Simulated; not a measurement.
Input file:

```yaml
crystal:
  periodic: [false, false, false]
  atoms:
    - {symbol: C, position_ang: [0.000000, 0.000000, -0.415600]}
    - {symbol: Be, position_ang: [0.000000, 0.000000, -2.039800]}
    - {symbol: H, position_ang: [0.000000, 0.000000, 2.455400]}
basis:
  gaussian: {orbitals: 6-31G, point_charges: [{charge: -0.50, position_ang: [4.073, 0.523, 0.368]}]}
magnetization: {spin_polarized: true, initial_magnetization: 1}
correlation: {method: ccsdt, electrons: valence, diis_vectors: 2}
output: {forces: true}
```

```sh
$ dft run in.yaml --threads 1 --pin off --events-out ev --progress --plain --max-ram 2393MiB
```

Q: Roughly how long does this take on 1 thread of AMD EPYC 7B13, shared host, and how much host memory?

A: 22 s wall and 0.16 GiB.

```
448 factors; integrals over basis functions are off by at most 9.6e-8 eV
mean field evaluation 1: about -1426.9833 eV, gradient 1.4e1 eV
mean field evaluation 2: about -1426.9843 eV, gradient 1.4e1 eV
mean field evaluation 4: about -1430.7409 eV, gradient 4.0e0 eV
mean field evaluation 8: about -1431.0907 eV, gradient 2.6e0 eV
mean field evaluation 16: about -1437.4351 eV, gradient 8.0e-2 eV
mean field evaluation 32: about -1430.9404 eV, gradient 7.8e-1 eV
mean field evaluation 64: about -1430.8572 eV, gradient 2.7e-1 eV
mean field evaluation 96: about -1436.0403 eV, gradient 1.1e-1 eV
mean field evaluation 128: about -1434.3102 eV, gradient 1.8e0 eV
mean field evaluation 160: about -1436.1004 eV, gradient 1.9e-3 eV
...
mean field -1437.43470114 eV, -52.8247509386 hartree, gradient 4.3e-6 eV, S^2 2.686060; 10 other end points of the search recorded, 0 dependent functions left out
determinant -1437.43470114 eV, -52.8247509386 hartree, with singles and doubles -1438.94807054 eV, -52.8803662382 hartree
determinant -1436.13783207 eV, -52.7770918794 hartree, with singles and doubles -1438.13877579 eV, -52.8506252048 hartree
determinant -1436.10040511 eV, -52.7757164641 hartree, with singles and doubles -1438.01860412 eV, -52.8462089774 hartree
determinant -1436.07794177 eV, -52.7748909513 hartree, with singles and doubles -1438.15778885 eV, -52.8513239220 hartree
determinant -1436.04212491 eV, -52.7735747063 hartree, with singles and doubles -1438.03873789 eV, -52.8469488798 hartree
determinant -1435.93302220 eV, -52.7695652554 hartree, with singles and doubles -1438.18947460 eV, -52.8524883516 hartree
determinant -1435.91985302 eV, -52.7690812969 hartree, with singles and doubles -1438.17751766 eV, -52.8520489423 hartree
determinant -1435.02908967 eV, -52.7363463479 hartree, with singles and doubles -1438.66840345 eV, -52.8700886623 hartree
determinant -1434.83051538 eV, -52.7290488771 hartree, with singles and doubles -1437.11654848 eV, -52.8130590441 hartree
determinant -1437.43470114 eV, -52.8247509386 hartree, with singles and doubles -1438.95984291 eV, -52.8807988651 hartree
determinant -1435.02908967 eV, -52.7363463479 hartree, with singles and doubles -1438.86546812 eV, -52.8773306555 hartree
1 core orbitals not correlated: weight in the atoms' cores, before any rotation towards them, 1.000 or more for the frozen orbitals, at most 0.000 for the correlated occupied ones
reference -1437.43470114 eV, -52.8247509386 hartree; 5, 4 occupied and 14, 15 virtual orbitals, 448 factors
second order -1.06272160 eV of doubles, -0.00000000 eV of singles
...
cycle   5  -1.61851608 eV  change    1.2e-7 eV  update   9.6e-7
cycle   6  -1.61851574 eV  change    3.4e-7 eV  update   1.0e-6
cycle   7  -1.61851530 eV  change    4.4e-7 eV  update   1.0e-6
cycle   8  -1.61851455 eV  change    7.5e-7 eV  update   8.8e-7
cycle   9  -1.61851356 eV  change    9.9e-7 eV  update   7.1e-7
cycle  10  -1.61851222 eV  change    1.3e-6 eV  update   7.0e-7
cycle  11  -1.61851112 eV  change    1.1e-6 eV  update   8.1e-7
cycle  12  -1.61851018 eV  change    9.4e-7 eV  update   6.5e-7
cycle  13  -1.61850965 eV  change    5.3e-7 eV  update   4.1e-7
cycle  14  -1.61850905 eV  change    6.0e-7 eV  update   3.8e-7
the calculation of the forces begins
Total energy: -1439.05321019 eV, -52.8842300490 hartree
Atom 0 at     0.000000     0.000000    -0.415600 Å, force    -0.049876    -0.006404     1.519329 eV/Å
Atom 1 at     0.000000     0.000000    -2.039800 Å, force     0.049573     0.006366    -1.376923 eV/Å
Atom 2 at     0.000000     0.000000     2.455400 Å, force    -0.001354    -0.000174    -0.122002 eV/Å
Dipole moment:     0.077999     0.010016    -0.071088 e Å
```

Forces (eV/Å):
```
C   -0.050 -0.006  1.519
Be   0.050  0.006 -1.377
H   -0.001  0.000 -0.122
```

The T1 diagnostic is 0.046.
